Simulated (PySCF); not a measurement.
Gas-phase reaction: 2 CH3OH ⇌ CH3COOH + 2 H2

Energies from PySCF, thermal terms from the rigid-rotor harmonic-oscillator model, ideal gas at 1 bar. 'Table' is the NASA 1993 thermochemical table (part measured, part estimated). † marks an energy on the PBE0/def2-TZVP geometry and frequencies; other levels use their own. All species are closed-shell singlets.

Levels: a) M06-2X/def2-TZVP†; b) PBE/def2-SVP; c) PBE0/def2-QZVP†.

Task: Order the levels by the distance of their ΔH°(298 K) from the table for this reaction, closest first.

Result: a (-2 kJ), c (+13 kJ), b (-26 kJ)

The table gives -30 kJ. The order holds for this reaction alone, and for the 1993 entries, some of which have been revised since.
